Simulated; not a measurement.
Debugging a comparison of dispersion corrections of C₂H₄ClN, SMILES C=C(N)Cl (unnamed code through its Python package).

`disp.py`
```python
"""Dispersion corrections for C2H4ClN."""

import dft as az

BASIS_SET = "def2-SVP"


def main() -> None:
    molecule = (
        az.Crystal.molecule()
        .atom("C", (0.1597, 1.1309, -0.2382))
        .atom("C", (-0.2113, -0.1196, -0.2769))
        .atom("N", (0.3778, -1.1289, 0.3774))
        .atom("Cl", (-1.4724, -0.6763, -1.1928))
        .atom("H", (-0.4525, 1.9003, -0.8344))
        .atom("H", (0.9555, 1.55, 0.3252))
        .atom("H", (-0.1979, -1.9042, 0.5611))
        .atom("H", (0.9332, -0.8092, 1.2228))
    )

    calculation = molecule.calculation().basis(gaussian=BASIS_SET).stress()
    for name in ["pbe0", "b3lyp"]:
        for correction in ("d3bj", "d4"):
            data = calculation.functional(name, dispersion=correction).run(threads=1, pin="off").report
            print(f"{name:8s} {correction:5s} total {data['free_energy_ev']:.5f} eV, of which dispersion {1000 * data['dispersion']['energy']['ev']:.2f} meV")


if __name__ == "__main__":
    main()
```

Running `python disp.py` prints:
```text
Traceback (most recent call last):
  File "disp.py", line 29, in <module>
    main()
    ~~~~^^
  File "disp.py", line 24, in main
    data = calculation.functional(name, dispersion=correction).run(threads=1, pin="off").report
           ~~~~~~~~~~~~~~~~~~~~~~~~~~~~~~~~~~~~~~~~~~~~~~~~~~~~~~~^^^^^^^^^^^^^^^^^^^^^^
  ...
dft.RefusalError: invalid value for `basis.gaussian`: such a run doesn't read output.stress; remove what it names
```
(Library frames cut from the traceback.)

Find the fault and give the corrected script.

The fault: a molecule has no stress. The change:

```diff
--- before
+++ after
@@ -20,3 +20,3 @@
 
-    calculation = molecule.calculation().basis(gaussian=BASIS_SET).stress()
+    calculation = molecule.calculation().basis(gaussian=BASIS_SET)
     for name in ["pbe0", "b3lyp"]:
```

With that change:

```console
$ python disp.py
pbe0     d3bj  total -16135.99844 eV, of which dispersion -137.11 meV
pbe0     d4    total -16135.98677 eV, of which dispersion -125.44 meV
b3lyp    d3bj  total -16144.84438 eV, of which dispersion -281.78 meV
b3lyp    d4    total -16144.80799 eV, of which dispersion -245.39 meV
```

Notes:
- Total energies depend on the basis set; only differences at equal settings carry meaning.
- The geometry is a force-field or estimated start, not a minimum of this method, and the basis set is short of its limit. D4 holds the three-body term, and d3bj doesn't.
- b3lyp holds the VWN-RPA fit, as in Gaussian; the form of ORCA and Turbomole is b3lyp5.
- Run time: 7.9 s on 1 thread of Arm Neoverse V1 (shared host), peak memory 0.21 GiB.
